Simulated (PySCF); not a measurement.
H2O, charge -1, doublet, at the geometry of the source list (a state made from the parent by changing its charge; the spin is typed, not shown lowest) (in this run its highest filled SCF level lies above zero, so its values depend strongly on the basis, on diffuse functions most of all). Base run: B3LYP/def2-SVP in PySCF.

Input for PySCF:
```python
from pyscf import gto, scf, dft

mol = gto.M(
    atom='''
O     0.007000    0.379000   -0.000000
H    -0.775900   -0.175300   -0.000000
H     0.768900   -0.203700    0.000000
''',
    basis='def2-svp',
    charge=-1,
    spin=1,
    verbose=4,
)

mf = dft.UKS(mol)
mf.xc = 'b3lyp'
mf.kernel()
mf.analyze()
```

Variants of this job, named by their change:

```
change                                      E (Eh)  HOMO (eV)  <S^2>
---------------------------------------  ---------  ---------  -----
base                                     -76.21822       6.39  0.751
functional = m06l                        -76.19031       7.16  0.751
functional = wb97x_v                     -76.17608       4.40  0.751
functional = o3lyp                       -76.18817       6.70  0.751
functional = r2scan                      -76.17418       6.77  0.753
functional = m062x                       -76.17913       5.35  0.751
functional = wb97m_v                     -76.17645       4.39  0.751
functional = b3lyp; dispersion = d3zero  -76.21822       6.39  0.751
functional = hf                          -75.79123       4.41  0.755
functional = mn12l                       -76.12985       7.09  0.751
functional = m06                         -76.17265       6.37  0.750
functional = pbe0; dispersion = d4       -76.13296       6.15  0.751
functional = pbe0                        -76.13260       6.15  0.751
```

Total energies compare only within one method and basis.

Open shells are given as the SCF converged; they aren't shown to be the lowest states, and a large step between rows can be another state.
